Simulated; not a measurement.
# What a trial cell of Ti3Be relaxes into

Theory: DFT PBE, scalar-relativistic, plane waves, PAW. Cutoff 420 eV, Γ-centred k mesh, Gaussian smearing, no spin polarisation in the final step.

Ti3Be was placed on the Li3N structure type (P6/mmm, No. 191), with Be in place of N, Ti in place of Li, at a guessed volume.

```yaml
crystal:
  lattice:
    - [4.05472, 0.00000, 0.00000]
    - [-2.02736, 3.51149, 0.00000]
    - [0.00000, 0.00000, 4.27933]
  atoms:
    - { symbol: Ti, position: [0.00000, 0.00000, 0.50000] }
    - { symbol: Ti, position: [0.33333, 0.66667, 0.00000] }
    - { symbol: Ti, position: [0.66667, 0.33333, 0.00000] }
    - { symbol: Be, position: [0.00000, 0.00000, 0.00000] }
```

Steps on the 6×6×4 mesh (4 atoms). 5 of 5 steps are shown, and the free energy counts from the last. Trial steps that were taken back and renewals of the plane-wave basis can be among the rows.

```csv
step,ΔF (meV/atom),V (Å³/atom),P (GPa)
1,84.9,15.23,13.25
2,11.4,16.61,3.77
3,0.8,17.22,0.38
4,0.5,17.29,-0.02
5,0.0,17.29,0.05
```

A final relaxation ran on a 12×12×10 mesh. The relaxed crystal, P6/mmm (No. 191):

Space group P6/mmm (No. 191). a = 4.278 Å, b = 4.278 Å, c = 4.372 Å, α = 90.00°, β = 90.00°, γ = 120.00°
| atom | site | symmetry | x | y | z |
| --- | --- | --- | --- | --- | --- |
| Ti | 1b | 6/mmm | 0.0000 | 0.0000 | 0.5000 |
| Ti | 2c | -6m2 | 0.3333 | 0.6667 | 0.0000 |
| Be | 1a | 6/mmm | 0.0000 | 0.0000 | 0.0000 |

```json
{
  "Volume per atom": "17.32 Å³",
  "Density": "3.66 g/cm³",
  "Energy over the elements": "0.62 eV/atom",
  "Gap on the 12×12×10 mesh": "0 eV (a metal)"
}
```

Energies over the elements count from the elements' standard structures at the same level, with no empirical corrections.

The final run used a 12×12×10 mesh on its 4-atom cell and 0.10 eV smearing. For metals, differences of a few meV/atom aren't resolved.

Symmetry constrained the relaxation, so the result can be a saddle point.

Cost: 3 runs of about 1.6 core-minutes in all, on Arm Neoverse N1 (shared hosts).